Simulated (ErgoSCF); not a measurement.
# One shape, several levels: CH5N (methylamine)

Aim: a comparison of 6 runs (HF/STO-3G, HF/3-21G, HF/def2-SVP, B3LYP/6-31G*, PBE0/def2-SVP, PBE0/def2-TZVP) of CH5N (methylamine). 

The results are computed with ErgoSCF 3.8.

### 1 Starting point

CH5N: 7 atoms, total charge 0, spin state singlet. As SMILES, `CN`. The shape is that of a PBE0-D4/def2-TZVP optimisation.

Bond lengths: C1–N2 1.453 Å, C1–H3 1.100 Å, C1–H4 1.092 Å, C1–H5 1.092 Å, N2–H6 1.012 Å, N2–H7 1.012 Å. Angles: C1–N2–H6 110.6°, C1–N2–H7 110.6°, N2–C1–H3 115.4°, N2–C1–H4 109.4°, N2–C1–H5 109.4°, H6–N2–H7 106.7°, H3–C1–H4 107.7°, H3–C1–H5 107.7°, H4–C1–H5 106.9°.

### 2 The energy at HF/STO-3G (run 1)

File input.ego:

```
set_nthreads(1)
molecule_inline Angstrom
C  -0.473800 -0.138400 -0.281500
N  0.801600 0.390900 0.170500
H  -0.984400 -0.806400 0.427500
H  -0.327200 -0.690700 -1.212500
H  -1.150500 0.689300 -0.505500
H  1.448000 -0.360600 0.373500
H  0.686300 0.915800 1.027900
EOF
spin_polarization = 0
charge = 0
tmpdir = "."
basis = "STO-3G"
scf.output_mulliken_pop = 1
scf.max_number_of_iterations = 120
scf.use_diagonalization = 1
run "HF"
```

The basis set STO-3G is read from a file made from the Basis Set Exchange's data (not shown).

Run with:

```sh
$ ergo input.ego
```

What it wrote:

```text
[...]
INSC SCF_general constructor, number of basis functions: 15
[...]
INSC Energy   1 =        -73.14521134027
[...]
INDE E_LUMO =          0.62820496633
[...]
INSC Energy  10 =        -94.03085010784  ( diff     -0.000000000013927 )
[...]
RESC CONVERGED after  10 iterations.
RESC FINAL ENERGY:        -94.03085010784
[...]
INSC SCF: dipole_moment_x [atomic units] =      -0.18690103
INSC SCF: dipole_moment_y [atomic units] =      -0.33227750
INSC SCF: dipole_moment_z [atomic units] =       0.43055030
[...]
```

Run time: 0.62 s. Hardware: 1 thread of Arm Neoverse V2, shared host; peak memory 0.26 GiB.

### 3 The energy at HF/3-21G (run 2)

File geom.xyz:

```xyz
7
CH5N
C     -0.473800    -0.138400    -0.281500
N      0.801600     0.390900     0.170500
H     -0.984400    -0.806400     0.427500
H     -0.327200    -0.690700    -1.212500
H     -1.150500     0.689300    -0.505500
H      1.448000    -0.360600     0.373500
H      0.686300     0.915800     1.027900
```

File run.inp:

```
# single point, CH5N
set_nthreads(1)
molecule "geom.xyz"
scf.max_number_of_iterations = 120
tmpdir = "."
scf.use_diagonalization = 1
charge = 0
basis = "3-21G"
scf.output_mulliken_pop = 1
run "HF"
```

The basis set 3-21G is read from a file made from the Basis Set Exchange's data (not shown).

Run with:

```sh
$ ergo run.inp
```

What it wrote:

```text
[...]
INSC SCF_general constructor, number of basis functions: 28
[...]
INSC Energy   1 =        -53.45122864961
[...]
INDE E_LUMO =          0.26935763156
[...]
INSC Energy  12 =        -94.68014220767  ( diff     -0.000000000001705 )
[...]
RESC CONVERGED after  12 iterations.
RESC FINAL ENERGY:        -94.68014220767
[...]
INSC SCF: dipole_moment_x [atomic units] =      -0.23984135
INSC SCF: dipole_moment_y [atomic units] =      -0.39122671
INSC SCF: dipole_moment_z [atomic units] =       0.48391794
[...]
```

Wall time 0.72 s (1 thread of Arm Neoverse V2, shared host); peak memory 0.26 GiB.

### 4 A single-point energy at HF/def2-SVP (run 3)

Changes to geom.xyz since step 3:

```diff
@@ -1,3 +1,3 @@
 7
-CH5N
+
 C     -0.473800    -0.138400    -0.281500
```

File run.inp:

```
set_nthreads(1)
molecule "geom.xyz"
scf.max_number_of_iterations = 120
tmpdir = "."
basis = "def2-SVP"
charge = 0
scf.output_mulliken_pop = 1
scf.use_diagonalization = 1
run "HF"
```

The basis set def2-SVP is read from a file made from the Basis Set Exchange's data (not shown).

Run with:

```sh
$ ergo < run.inp
```

What it wrote:

```text
[...]
INSC SCF_general constructor, number of basis functions: 53
[...]
INSC Energy   1 =        -27.61994036094
[...]
INDE E_LUMO =          0.17933942364
[...]
INSC Energy  14 =        -95.14543273057  ( diff     -0.000000000001393 )
[...]
RESC CONVERGED after  14 iterations.
RESC FINAL ENERGY:        -95.14543273057
[...]
INSC SCF: dipole_moment_x [atomic units] =      -0.18045363
INSC SCF: dipole_moment_y [atomic units] =      -0.32570197
INSC SCF: dipole_moment_z [atomic units] =       0.42526949
[...]
```

It took 4.8 s on 1 thread of Arm Neoverse V2, shared host; peak memory 0.26 GiB.

Runs 4 to 5 aren't shown in full; the table further down has their settings and results.

### 5 The energy at PBE0/def2-TZVP (run 6)

File input.xyz:

```xyz
7

C     -0.473800    -0.138400    -0.281500
N      0.801600     0.390900     0.170500
H     -0.984400    -0.806400     0.427500
H     -0.327200    -0.690700    -1.212500
H     -1.150500     0.689300    -0.505500
H      1.448000    -0.360600     0.373500
H      0.686300     0.915800     1.027900
```

File run.inp:

```
set_nthreads("env")
charge = 0
XC.sparse_mode = 0
basis = "def2-TZVP"
scf.max_number_of_iterations = 120
scf.output_mulliken_pop = 1
spin_polarization = 0
tmpdir = "."
scf.use_diagonalization = 1
XC.angint = 41
XC.radint = 1e-11
molecule "input.xyz"
run "PBE0"
```

The basis set def2-TZVP is read from a file made from the Basis Set Exchange's data (not shown).

Run with:

```sh
$ ergo run.inp
```

What it wrote:

```text
[...]
INDF Weighted mixed functional:
[...]
INSC Energy   1 =        -21.76033151515
[...]
INDE E_LUMO =          0.04352873368
[...]
INSC Energy  14 =        -95.77728829645  ( diff      0.000000000000114 )
[...]
RESC CONVERGED after  14 iterations.
RESC FINAL ENERGY:        -95.77728829645
[...]
INSC SCF: dipole_moment_x [atomic units] =      -0.15247673
INSC SCF: dipole_moment_y [atomic units] =      -0.30081082
INSC SCF: dipole_moment_z [atomic units] =       0.40926616
[...]
```

It took 42 s on 1 thread of Arm Neoverse V2, shared host; peak memory 0.26 GiB.

### 6 The series

| run | level | integration grid | radint | energy (Eh) | dipole moment (D) | wall time |
| --- | --- | --- | --- | --- | --- | --- |
| 1 | HF/STO-3G | – | – | -94.030850 | 1.46 | 0.62 s |
| 2 | HF/3-21G | – | – | -94.680142 | 1.70 | 0.72 s |
| 3 | HF/def2-SVP | – | – | -95.145433 | 1.44 | 4.8 s |
| 4 | B3LYP/6-31G* (spherical functions) | Turbo | 1e-11 | -95.851174 | 1.41 | 4.5 s |
| 5 | PBE0/def2-SVP | Turbo | 1e-11 | -95.666420 | 1.34 | 6.3 s |
| 6 | PBE0/def2-TZVP | Turbo | 1e-11 | -95.777288 | 1.35 | 42 s |

### 7 Results

```
            quantity         value
 run 6: total energy  -95.77729 Eh
run 6: dipole moment        1.35 D
```

In words: The dipole moment (its size) runs from 1.34 D (PBE0/def2-SVP) to 1.70 D (HF/3-21G). The two ends differ in method and basis. Totals of different functionals can't be ranked against each other. In run 1 the basis is minimal, so the values are rough. All runs together took 59 s, the longest 42 s.
